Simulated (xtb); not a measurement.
Input for xtb: GFN2-xTB on Na2, a point of a bond scan (R = 8.250 Å).

```
$ xtb mol.xyz --gfn 2 --sp --chrg 0 --uhf 0
2

Na    -0.00000000    -0.00000000    -1.52777963
Na     0.00000000     0.00000000     6.72223037
```

### Question
Give the final energy of this run.

### Answer
-0.3392 hartree.
